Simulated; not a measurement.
# Energy profile

The step: C₂H₂ClF₃ (FCC(F)(F)Cl) → C₂HClF₂ (FC=C(F)Cl) + HF; bonds formed: F1–H8; bonds broken: F1–C2, C5–H8 (atoms numbered as in the saddle structure below).

```csv
atom,x (Å),y (Å),z (Å)
F1,-1.7631,-0.3532,-0.0268
C2,0.2006,-0.6162,-0.2388
F3,0.1366,-0.9168,-1.4920
Cl4,0.4909,-1.8884,0.8091
C5,0.3323,0.7505,0.1254
F6,0.8567,0.9876,1.3502
H7,0.7195,1.4048,-0.6522
H8,-0.9735,0.6316,0.1250
```

Electronic energies by CCSD(T) at an estimated basis limit (MP2 extrapolated from triple and quadruple zeta, plus CCSD(T) − MP2 in triple zeta), on PBE0-D4/def2-TZVP structures; C$_{2}$H$_{2}$ClF$_{3}$, closed shell; no counterpoise correction. Program: an electronic-structure code. Basis: def2-TZVPP and def2-QZVPP. Cores are frozen in the correlated methods. Extrapolation: Hartree–Fock as exp(−7.88 √X), correlation as X^−2.97.

Question: Give the profile in eV, counted from the start structure. (Judge from chemistry; the value comes from the calculation.)

Answer: Computed:
```tsv
point	eV
start structure	0.000
saddle	3.391
end structure	1.086
separated: HF (F1, H8; singlet) + C$_{2}$HClF$_{2}$ (linked as [F][CH][C]([F])[Cl]; C2, F3, Cl4, C5, F6, H7; singlet)	1.133
```

T1 diagnostic: at most 0.018.

For scale, one of the runs: CCSD(T)/def2-TZVPP, 225 basis functions, launched by `dft run in.yaml --threads 4 --pin off --events-out ev --progress --plain --max-ram 9574MiB`. The run took 100 s on 4 CPU threads of a Oxide Virtual Turin-like (shared host), with 4.1 GiB of host memory at its peak.
